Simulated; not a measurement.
## Computed against measured: atomisation enthalpy at 298 K

10 molecules with oxygen; the atomisation enthalpy at 298 K in kJ/mol, computed less measured. Shapes, held fixed at every level: PBE0-D4/def2-TZVP. Flexible molecules stand in one conformer, not always the lowest. Thermal terms are harmonic and unscaled (PBE0-D4/def2-TZVP); the spin-orbit lowering of the free atoms is taken from their spectra. Programs: an electronic-structure code. Measured values: Active Thermochemical Tables, CRC Handbook of Chemistry and Physics, NIST-JANAF tables.

Levels: A = r2SCAN-D4/def2-TZVPP; B = BHLYP-D4/def2-TZVPP; C = CCSD(T)/def2-TZVPP.

```csv
molecule,from tabulated heats,A,B,C
C2HO (ethynyloxy radical),1723,+45,-98,-64
SO3 (sulfur trioxide),1420,+28,-225,-102
C2H2O (ethynol),2026,-1,-116,-72
C3O2 (carbon suboxide),2745,+71,-197,-111
C2H4O2 (SMILES COC=O),3162,+13,-151,-92
C2H5O (ethoxy radical),2784,+28,-66,-69
C4H4O2 (diketene),4428,+36,-219,-137
"C3H8O2 (1,2-propanediol)",4823,-5,-181,-128
"C3H8O2 (1,3-propanediol)",4801,-12,-186,-133
"C4H8O2 (2-methyl-1,3-dioxolane)",5462,+6,-208,-152
```

Q: Which level does best on this set, which worst, and which err to one side?

A: 
```csv
level,kind,mean error,mean absolute error,worst case
r2SCAN-D4/def2-TZVPP,meta-GGA,+20.9,24.5,C3O2
BHLYP-D4/def2-TZVPP,global hybrid,-164.7,164.7,SO3
CCSD(T)/def2-TZVPP,coupled cluster or CI,-106.0,106.0,C4H8O2
```

On this set r2SCAN-D4/def2-TZVPP has the smallest mean absolute error and BHLYP-D4/def2-TZVPP the largest. r2SCAN-D4/def2-TZVPP is too high in 7 of 10; BHLYP-D4/def2-TZVPP is too low in 10 of 10; CCSD(T)/def2-TZVPP is too low in 10 of 10. Heats of the atoms come from ATcT where it has them. Correlated wave functions converge slowly with the basis. Spin contamination: C2HO (⟨S²⟩ up to 0.81). Open shells run unrestricted. The set is small.

Run times: 40 timed runs behind this (inputs of 4 to 14 atoms) took 0.55 s to 4.4 min of wall time each (median 5.8 s), on 2 to 4 threads of various AMD EPYC and Arm Neoverse processors (where recorded), plus one NVIDIA H100 GPU for 4 of the runs. Some hosts and some GPUs were shared with other jobs. The program was a development build.
